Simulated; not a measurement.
in.yaml

```yaml
crystal:
  periodic: [false, false, false]
  atoms:
    - {symbol: Si, position_ang: [0.000000, 0.000000, 0.153800]}
    - {symbol: P, position_ang: [0.000000, 0.000000, -1.790600]}
    - {symbol: H, position_ang: [0.000000, 0.000000, 1.636800]}
basis:
  gaussian: {orbitals: cc-pVDZ}
magnetization: {spin_polarized: false}
correlation: {method: mp2, electrons: outside_noble_gas}
```

```sh
$ dft run in.yaml --threads 1 --pin off --events-out ev --progress --plain --max-ram 2393MiB
```

Log:

```
419 factors; integrals over basis functions are off by at most 1.3e-3 eV
mean field evaluation 1: about -17146.5532 eV, gradient 1.6e1 eV
mean field evaluation 2: about -17146.5585 eV, gradient 1.6e1 eV
mean field evaluation 4: about -17147.7607 eV, gradient 1.8e0 eV
mean field evaluation 8: about -17147.7915 eV, gradient 4.8e-4 eV
mean field -17147.79145781 eV, -630.1697128839 hartree, gradient 1.8e-6 eV, S^2 0.000000; 0 other end points of the search recorded, 0 dependent functions left out; unrestricted orbitals would lower it
mean field evaluation 16: about -17147.9506 eV, gradient 4.8e-2 eV
10 core orbitals not correlated: weight in the atoms' cores, before any rotation towards them, 1.000 or more for the frozen orbitals, at most 0.000 for the correlated occupied ones
reference -17147.79145781 eV, -630.1697128839 hartree; 5, 5 occupied and 26, 26 virtual orbitals, 419 factors
second order -5.76369857 eV of doubles, -0.00000000 eV of singles
Total energy: -17153.55515638 eV, -630.3815248996 hartree
```

Ran on 1 thread of Arm Neoverse V1, shared host: 0.33 s wall, 0.07 GiB peak host memory.
